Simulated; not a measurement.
One change: `CC(C)(C)N` becomes `CC(C)(C)F`.

PBE0-D4/def2-TZVP geometries, multiplicity 1. Each molecule was computed in one conformer, which needn't be the lowest.

| property | `CC(C)(C)N` |
| --- | --- |
| LUMO energy (PBE0/def2-TZVPP) / eV | 0.85 |
| HOMO–LUMO gap (B3LYP/def2-TZVPP) / eV | 7.12 |
| LUMO energy (PBE/def2-TZVPP) / eV | 0.06 |
| size of the dipole moment (ωB97M-V/def2-TZVPP) / D | 1.19 |
| HOMO–LUMO gap (PBE0/def2-TZVPP) / eV | 7.69 |
| zero-point energy (PBE0-D4/def2-TZVP) / kJ/mol | 390.0 |

(1) Give the same properties after the change, and the shifts. (Estimate.)

Answers

(1) The program gave:
```
                                          property  `CC(C)(C)F`  shift
                LUMO energy (PBE0/def2-TZVPP) / eV         1.07   0.22
             HOMO–LUMO gap (B3LYP/def2-TZVPP) / eV         9.62   2.50
                 LUMO energy (PBE/def2-TZVPP) / eV         0.28   0.22
size of the dipole moment (ωB97M-V/def2-TZVPP) / D         1.89   0.70
              HOMO–LUMO gap (PBE0/def2-TZVPP) / eV        10.18   2.49
    zero-point energy (PBE0-D4/def2-TZVP) / kJ/mol        324.0  -66.0
```

With PBE0 the HOMO falls by 2.28 eV and the LUMO rises by 0.22 eV, so the gap widens by about 2.50 eV. PBE moves the HOMO by -2.13 eV and ωB97M-V by -2.24 eV. The zero-point energy changes by -66.0 kJ/mol with -6 modes. Dipoles are sizes alone; their direction can turn.

B3LYP here is the variant with VWN-RPA as its local correlation; programs differ in this.

Positive LUMOs are unbound, so they and the gaps depend on the basis.

Wall-clock times of runs on species here (14 to 16 atoms): PBE0-D4/def2-TZVPP single point (2 runs), 2.5 to 6.5 s each; B97M-V/def2-TZVPP single point (2 runs), 7 to 14 s each; wB97M-V/def2-TZVPP single point (2 runs), 9 to 19 s each; PBE0-D4/def2-TZVP relaxation (2 runs), 16 to 34 s each; PBE0-D4/def2-TZVP vibrational analysis (2 runs), 2.7 to 5.1 min each. They ran on 4 threads of AMD EPYC 7B13 (where recorded). Some hosts were shared, and the program was a development build.
